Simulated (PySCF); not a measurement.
Compound: C4H3ClS.
SMILES with atom numbers: `[Cl:1][c:2]1[cH:3][cH:4][cH:5][s:6]1` (hydrogens: H7 on C3; H8 on C4; H9 on C5)

Theory: LC-wPBE/6-31G* geometry optimisation, gas phase in PySCF 2.14.0.

Entries marked ? are missing.

```
coordinate    value
    Cl1–C2        ?
     C2–C3        ?
     C3–C4  1.426 Å
     C4–C5  1.357 Å
     C5–S6        ?
     C2–S6        ?
     C3–H7  1.083 Å
     C4–H8  1.084 Å
     C5–H9  1.082 Å
 Cl1–C2–C3        ?
 Cl1–C2–S6   120.6°
  C3–C2–S6        ?
  C2–C3–C4   111.5°
  C3–C4–C5        ?
  C4–C5–S6   112.1°
  C2–S6–C5    91.1°
```

Problem. Fill in the missing values.

Solution. 
- Cl1–C2 = 1.711 Å, drawn single (aryl chlorine to aromatic C–Cl carbon); 0.04 Å below the sum of covalent radii, 1.75 Å.
- C2–C3 = 1.357 Å, aromatic (aromatic C–Cl carbon to aromatic CH carbon); 0.10 Å below the sum of covalent radii, 1.46 Å.
- C5–S6 = 1.712 Å, aromatic (aromatic CH next to a ring sulfur to thiophene-type sulfur); 0.07 Å below the sum of covalent radii, 1.78 Å.
- C2–S6 = 1.717 Å, aromatic (aromatic C–Cl carbon to thiophene-type sulfur); 0.06 Å below the sum of covalent radii, 1.78 Å.
- Cl1–C2–C3 = 126.7°, at the aromatic C–Cl carbon; the outer atoms are 2.747 Å apart.
- C3–C2–S6 = 112.6°, at the aromatic C–Cl carbon, inside a 5-membered ring; the outer atoms are 2.566 Å apart.
- C3–C4–C5 = 112.7°, at the aromatic CH carbon, inside a 5-membered ring; the outer atoms are 2.317 Å apart.

Radii are Cordero's, carbon taken as 0.76, 0.73 or 0.69 Å for four, three, and two or fewer neighbours.

Stationary, but not proved a minimum.

Time and hardware: the LC-wPBE/6-31G* geometry optimisation behind this (9 atoms in its input) took 65 s of wall time on one thread of Arm Neoverse V1, with a peak memory of 0.53 GiB. The host was shared with other jobs, which can slow a run.
